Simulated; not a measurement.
Solid ammonia, treated with r²SCAN+rVV10 (plane waves, PAW).

Settings: plane-wave cutoff 560 eV, 8×8×8 k mesh, Fermi–Dirac smearing 0.01 eV, scalar-relativistic PAW data made under PBE.

Computed points:

```
V (Å³/atom)  E − E_lowest (meV/atom)  P (GPa)
-----------  -----------------------  -------
7.021                           0.37    0.437
7.167                           0.08    0.186
7.314                           0.00   -0.012
7.460                           0.10   -0.197
7.606                           0.35   -0.359
```

Estimate the bulk modulus from the pressures at 7.167 and 7.460 Å³/atom, and compare it with a fit to all energies.

B = −V dP/dV. Between V = 7.167 and 7.460 Å³/atom, dP/dV = (-0.197 − (0.186))/(7.460 − 7.167) = -1.31 GPa per Å³/atom; at the midpoint 7.313 Å³/atom this gives B ≈ 9.56 GPa. The third-order Birch–Murnaghan fit gives V0 = 7.304 Å³/atom, B0 = 9.77 GPa, B′ = 5.8, which lies 2 % above that estimate.

Shape and atoms are relaxed at each volume.

Note: the bulk modulus comes from volumes at which shape and atoms were relaxed.

Static lattice: no zero-point or thermal effects.
